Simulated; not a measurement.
## Volume per atom (Å³) in related cells

A. VN (rock salt, Fm-3m)
B. NbN (rock salt, Fm-3m)
C. TaN (rock salt, Fm-3m)

Plane-wave PAW calculations with the program, its default PAW set. Each column's cells are at rest at that level. No structure search was made; lower ones may exist. The d electrons get no Hubbard U.

```csv
cell,PBE
A,8.72
B,10.81
C,10.77
```

With PBE the value is lowest for A and highest for B.
